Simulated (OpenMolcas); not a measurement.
# A workflow on MgH (SMILES [MgH])

We compute the energy (UHF/ANO-XS-MB), then a single-point energy (CASSCF(3,2)/ANO-XS-VDZP), then the energy (CASPT2(3,2)/ANO-XS-VDZP) of MgH. 

The calculation is run with OpenMolcas 26.06.

## (1) The system as given

The species is MgH (2 atoms), meant as a doublet with charge 0. As SMILES, `[MgH]`. The shape comes from GFN2-xTB, which is rough for such elements, and wasn't checked as a minimum.

Bond lengths: Mg1–H2 1.845 Å.

## (2) A single-point energy at UHF/ANO-XS-MB (DKH2) (run 1)

Input file step1.input:

```
>>> EXPORT MOLCAS_PRINT=2

&GATEWAY
  Coord
  2
  angstrom
  Mg      -0.786090       0.258090      -0.408270
  H        0.786090      -0.258090       0.408270
  Basis=ANO-XS-MB
  Group=NoSym

&SEWARD
  Relativistic=R02E00

&SCF
  UHF
  Spin=2
  PrOrbitals=0
```

Launch:

```console
export MOLCAS_MEM=1860
pymolcas step1.input > step1.log
```

Log, cut to the lines that bear on the results:

```text
--- Start Module: gateway ---
[...]
--- Stop Module: gateway /rc=_RC_ALL_IS_WELL_ ---
--- Start Module: seward ---
[...]
      Basis functions            7
--- Stop Module: seward /rc=_RC_ALL_IS_WELL_ ---
--- Start Module: scf ---
[...]
       Convergence after   7 Iterations
[...]
::    Total SCF energy                               -200.3722530630
[...]
      Total spin, S                                     0.5000000000
[...]
      Total electronic charge=   13.000000
      Total            charge=   -0.000000
[...]
      Dipole Moment (debye):
      Origin of the operator (angstrom)=   -0.7227    0.2373   -0.3753
                   X= -1.3658E+00               Y=  4.4842E-01               Z= -7.0935E-01           Total=  1.6030E+00
      Quadrupole Moment (debye*angstrom):
[...]
--- Stop Module: scf /rc=_RC_ALL_IS_WELL_ ---
[...]
```

Wall time 1.9 s (1 thread of Arm Neoverse V1, shared host); peak memory 0.37 GiB.

## (3) The energy at CASSCF(3,2)/ANO-XS-VDZP (DKH2, RICD fitting) (run 2)

Input file step2.input:

```
* HMg CASSCF

&GATEWAY
 Coord
 2
 angstrom
 Mg      -0.786090       0.258090      -0.408270
 H        0.786090      -0.258090       0.408270
 Basis = ANO-XS-MB
 Group = NoSym

&SEWARD
 Relativistic = R02E00

&RASSCF
 FileOrb = $CurrDir/step1.UnaOrb
 Spin = 2
 Nactel = 3 0 0
 Inactive = 5
 Ras2 = 2
 OrbListing = Nothing
>>> COPY $Project.RunFile RUNFIL1
>>> COPY $Project.RasOrb INPORB

&GATEWAY
 Coord
 2
 angstrom
 Mg      -0.786090       0.258090      -0.408270
 H        0.786090      -0.258090       0.408270
 Basis = ANO-XS-VDZP
 Group = NoSym
 RICD

&SEWARD
 Relativistic = R02E00
>>> COPY $Project.RunFile RUNFIL2

&EXPBAS

&RASSCF
 FileOrb = $Project.ExpOrb
 Spin = 2
 Nactel = 3 0 0
 Inactive = 5
 Ras2 = 2
 OrbListing = Nothing
 OrbAppear = Compact
```

Launch:

```console
export MOLCAS_MEM=1860
pymolcas step2.input > step2.log
```

Log, cut to the lines that bear on the results:

```text
--- Start Module: gateway ---
[...]
--- Stop Module: gateway /rc=_RC_ALL_IS_WELL_ ---
[...]
      Basis functions            7
[...]
      Number of active orbitals                  2
[...]
      Spin quantum number                      0.5
[...]
      Active orbitals                            2
[...]
      Number of CSFs                             2
[...]
      Number of root(s) required                 1
[...]
 ###    WARNING: Problems in orbital optimization.                           ###
 ###############################################################################
  Warning: In symmetry  1, orbital p=   6 has diagonal density matrix element D(p,p) close to two. (2 - D(p,p))=  6.776135E-12
[...]
      Convergence after  4 iterations
[...]
      printout of CI-coefficients larger than  0.05 for root  1
      energy=    -200.372253
      conf/sym  11     Coeff  Weight
             1  2u   1.00000 1.00000
      Natural orbitals and occupation numbers for root  1
      sym 1:   2.000000   1.000000
      ************************************************************************************************************************
      *                                                    Final results                                                     *
[...]
::    RASSCF root number  1 Total energy:   -200.37225306
[...]
      Basis functions           20
[...]
--- Start Module: expbas ---
[...]
--- Stop Module: expbas /rc=_RC_ALL_IS_WELL_ ---
--- Start Module: rasscf ---
[...]
      Convergence after 10 iterations
[...]
      Natural orbitals and occupation numbers for root  1
      sym 1:   2.000000   1.000000
      ************************************************************************************************************************
      *                                                    Final results                                                     *
[...]
::    RASSCF root number  1 Total energy:   -200.39466864
[...]
      Total electronic charge=   13.000000
      Total            charge=   -0.000000
[...]
      Dipole Moment (debye):
      Origin of the operator (angstrom)=   -0.7227    0.2373   -0.3753
                   X= -2.6242E+00               Y=  8.6157E-01               Z= -1.3629E+00           Total=  3.0800E+00
      Quadrupole Moment (debye*angstrom):
[...]
--- Stop Module: rasscf /rc=_RC_ALL_IS_WELL_ ---
[...]
```

Wall time 3.6 s (1 thread of Arm Neoverse V1, shared host); peak memory 0.37 GiB.

## (4) A single-point energy at CASPT2(3,2)/ANO-XS-VDZP (DKH2, RICD fitting, ipea shift 0.25 Eh, pt2 variant SS) (run 3)

Input file step3.inp:

```
&GATEWAY
  Coord
  2
  angstrom
  Mg      -0.786090       0.258090      -0.408270
  H        0.786090      -0.258090       0.408270
  Basis=ANO-XS-VDZP
  Group=NoSym
  RICD

&SEWARD
  Relativistic=R02E00

&RASSCF
  FileOrb=$CurrDir/step2.RasOrb
  Spin=2
  Nactel=3 0 0
  Inactive=5
  Ras2=2
  OrbListing=Nothing
  OrbAppear=Compact

&CASPT2
  Imaginary=0.2
```

Launch:

```console
export MOLCAS_MEM=1860
pymolcas step3.inp > step3.log
```

Log, cut to the lines that bear on the results:

```text
--- Start Module: gateway ---
[...]
--- Stop Module: gateway /rc=_RC_ALL_IS_WELL_ ---
[...]
      Basis functions           20
[...]
--- Start Module: rasscf ---
[...]
      Number of active orbitals                  2
[...]
      Spin quantum number                      0.5
[...]
      Active orbitals                            2
[...]
      Number of CSFs                             2
[...]
      Number of root(s) required                 1
[...]
 ###    WARNING: Problems in orbital optimization.                           ###
 ###############################################################################
  Warning: In symmetry  1, orbital p=   6 has diagonal density matrix element D(p,p) close to two. (2 - D(p,p))=  0.000000E+00
[...]
 ###    WARNING: Problems in orbital optimization.                           ###
 ###############################################################################
  Warning: In symmetry  1, orbital p=   6 has diagonal density matrix element D(p,p) close to two. (2 - D(p,p))=  3.263168E-12
[...]
      Convergence after  4 iterations
[...]
      printout of CI-coefficients larger than  0.05 for root  1
      energy=    -200.394669
      conf/sym  11     Coeff  Weight
             1  2u   1.00000 1.00000
      Natural orbitals and occupation numbers for root  1
      sym 1:   2.000000   1.000000
      ************************************************************************************************************************
      *                                                    Final results                                                     *
[...]
::    RASSCF root number  1 Total energy:   -200.39466864
[...]
      Total electronic charge=   13.000000
      Total            charge=   -0.000000
[...]
      Dipole Moment (debye):
      Origin of the operator (angstrom)=   -0.7227    0.2373   -0.3753
                   X= -2.6242E+00               Y=  8.6158E-01               Z= -1.3629E+00           Total=  3.0800E+00
      Quadrupole Moment (debye*angstrom):
[...]
--- Stop Module: rasscf /rc=_RC_ALL_IS_WELL_ ---
--- Start Module: caspt2 ---
[...]
      E2 (Variational):          -0.1544043297
      Total energy:            -200.5490729718
[...]
      Reference weight:           0.98320
[...]
::    CASPT2 Root  1     Total energy:   -200.54907297
[...]
--- Stop Module: caspt2 /rc=_RC_ALL_IS_WELL_ ---
[...]
```

Wall time 2 s (1 thread of Arm Neoverse V1, shared host); peak memory 0.082 GiB.

## (5) Outcome

| quantity | value |
| --- | --- |
| run 1, UHF/ANO-XS-MB: total energy | -200.37225 Eh |
| run 1, UHF/ANO-XS-MB: dipole moment | 1.60 D |
| run 1, UHF/ANO-XS-MB: HOMO energy (highest over α and β) | -5.72 eV |
| run 1, UHF/ANO-XS-MB: LUMO energy (lowest over α and β) | 4.41 eV |
| run 1, UHF/ANO-XS-MB: ⟨S²⟩ | 0.750 |
| run 2, CASSCF(3,2)/ANO-XS-VDZP: total energy | -200.39467 Eh |
| run 2, CASSCF(3,2)/ANO-XS-VDZP: dipole moment (CASSCF density) | 3.08 D |
| run 3, CASPT2(3,2)/ANO-XS-VDZP: total energy | -200.54907 Eh |
| run 3, CASPT2(3,2)/ANO-XS-VDZP: dipole moment (CASSCF density) | 3.08 D |
